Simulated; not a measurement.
The input, for the program:

```yaml
crystal:
  periodic: [false, false, false]
  atoms:
    - {symbol: P, position_ang: [0.000000, 0.024597, 0.489749]}
    - {symbol: Li, position_ang: [0.000000, -0.003832, -2.576655]}
    - {symbol: H, position_ang: [0.000000, 0.501578, 1.837675]}
    - {symbol: H, position_ang: [0.000000, -1.231047, 0.856114]}
basis:
  gaussian: {orbitals: 6-31G}
magnetization: {spin_polarized: true, initial_magnetization: 2}
hamiltonian: {xc: hf}
charge: 1
output: {orbitals: {seedname: orbitals}}
```

```sh
$ dft run in.yaml --threads 1 --pin off --events-out ev --progress --plain --max-ram 2393MiB
```

Task: One thing in this input was set wrong on purpose, beside settings that are merely unusual. What is the gravest fault, and what does the program do?

Result: Unknown input key. How the run ends: refused.
```
Error: YAML parse error: error: line 12 column 1: unknown field `charge`, expected one of crystal, accuracy, basis, kpoints, hamiltonian, magnetization, projection, total_charge, correlation, batch, efield, external_charges, scf, relax, neb, saddle, md, ramp, phonons, dielectric, real_time, elastic, magnetic_configurations, gw, evaluate, workflow, output, checkpoint, execution
  --> <input>:12:1
   |
10 | magnetization: {spin_polarized: true, initial_magnetization: 2}
11 | hamiltonian: {xc: hf}
12 | charge: 1
   | ^ unknown field `charge`, expected one of crystal, accuracy, basis, kpoints, hamiltonian, magnetization, projection, total_charge, correlation, batch, efield, external_charges, scf, relax, neb, saddle, md, ramp, phonons, dielectric, real_time, elastic, magnetic_configurations, gw, evaluate, workflow, output, checkpoint, execution
13 | output: {orbitals: {seedname: orbitals}}
   |
```

Timing: the run behind this (4 atoms in its input) lasted 0.03 s of wall time on one thread of Intel Xeon at 2.6 GHz. The host was shared, so the time is rough. The program was a development build.
